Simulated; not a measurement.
in.yaml

```yaml
crystal:
  periodic: [false, false, false]
  atoms:
    - {symbol: C, position_ang: [0.000000, 0.000000, 1.634303]}
    - {symbol: Ga, position_ang: [0.000000, 0.000000, -0.344779]}
    - {symbol: H, position_ang: [0.000000, 0.933392, 2.187576]}
    - {symbol: H, position_ang: [0.000000, -0.933392, 2.187576]}
basis:
  gaussian: {orbitals: cc-pVTZ}
total_charge: 1
magnetization: {spin_polarized: false, initial_magnetization: 4}
correlation: {method: ccsdt_q, electrons: outside_noble_gas}
```

```sh
$ dft run in.yaml --threads 2 --pin off --events-out ev --progress --plain --max-ram 24576MiB --backend cuda --devices 0, --max-vram 18GiB
```

The program prints:

```
1231 factors; integrals over basis functions are off by at most 2.3e-7 eV
mean field evaluation 1: about -53381.6401 eV, gradient 2.0e1 eV
mean field evaluation 2: about -53381.6422 eV, gradient 2.0e1 eV
mean field evaluation 4: about -53383.6996 eV, gradient 2.2e0 eV
mean field evaluation 8: about -53383.7458 eV, gradient 2.2e-1 eV
mean field evaluation 16: about -53383.6957 eV, gradient 2.2e0 eV
mean field evaluation 32: about -53383.4762 eV, gradient 1.1e0 eV
mean field evaluation 64: about -53383.2161 eV, gradient 1.3e-3 eV
mean field evaluation 96: about -53383.2161 eV, gradient 1.5e-2 eV
mean field evaluation 128: about -53380.4167 eV, gradient 2.5e-1 eV
mean field evaluation 160: about -53380.4109 eV, gradient 5.5e-1 eV
mean field -53383.74648697 eV, -1961.8164985930 hartree, gradient 3.9e-6 eV, S^2 6.000000; 8 other end points of the search recorded, 0 dependent functions left out
mean field evaluation 192: about -53383.8878 eV, gradient 3.7e-1 eV
determinant -53383.74648697 eV, -1961.8164985930 hartree, with singles and doubles -53388.01723440 eV, -1961.9734456664 hartree
determinant -53383.21612640 eV, -1961.7970082017 hartree, with singles and doubles -53387.46102114 eV, -1961.9530052062 hartree
determinant -53380.97740490 eV, -1961.7147367042 hartree, with singles and doubles -53385.68027060 eV, -1961.8875638309 hartree
determinant -53380.41738815 eV, -1961.6941564682 hartree, with singles and doubles -53385.08690058 eV, -1961.8657578848 hartree
15 core orbitals not correlated: weight in the atoms' cores, before any rotation towards them, 0.983 or more for the frozen orbitals, at most 0.015 for the correlated occupied ones
reference -53383.74648697 eV, -1961.8164985930 hartree; 6, 2 occupied and 80, 84 virtual orbitals, 1231 factors
second order -3.56685066 eV of doubles, -0.06337382 eV of singles
cycle   1  -4.05543856 eV  change   -4.2e-1 eV  update   5.2e-2
cycle   2  -4.34672978 eV  change   -2.9e-1 eV  update   2.4e-2
cycle   3  -4.36128932 eV  change   -1.5e-2 eV  update   9.4e-3
cycle   4  -4.35400827 eV  change    7.3e-3 eV  update   4.8e-3
cycle   5  -4.35710019 eV  change   -3.1e-3 eV  update   1.7e-3
cycle   6  -4.35810857 eV  change   -1.0e-3 eV  update   9.0e-4
cycle   7  -4.35775601 eV  change    3.5e-4 eV  update   4.4e-4
cycle   8  -4.35807138 eV  change   -3.2e-4 eV  update   2.8e-4
cycle   9  -4.35811552 eV  change   -4.4e-5 eV  update   1.4e-4
cycle  10  -4.35792441 eV  change    1.9e-4 eV  update   6.6e-5
cycle  11  -4.35797747 eV  change   -5.3e-5 eV  update   3.1e-5
cycle  12  -4.35799628 eV  change   -1.9e-5 eV  update   1.5e-5
cycle  13  -4.35801203 eV  change   -1.6e-5 eV  update   7.1e-6
cycle  14  -4.35801458 eV  change   -2.6e-6 eV  update   2.7e-6
cycle  15  -4.35801262 eV  change    2.0e-6 eV  update   1.3e-6
cycle  16  -4.35801191 eV  change    7.2e-7 eV  update   6.1e-7
perturbative correction -0.00293419 eV, -0.0001078297 hartree
Total energy: -53388.10743307 eV, -1961.9767604062 hartree
```

Ran on 2 threads of AMD EPYC 7R13 with a shared H100 80 GB, shared host: 29 s wall, 0.89 GiB peak host memory.
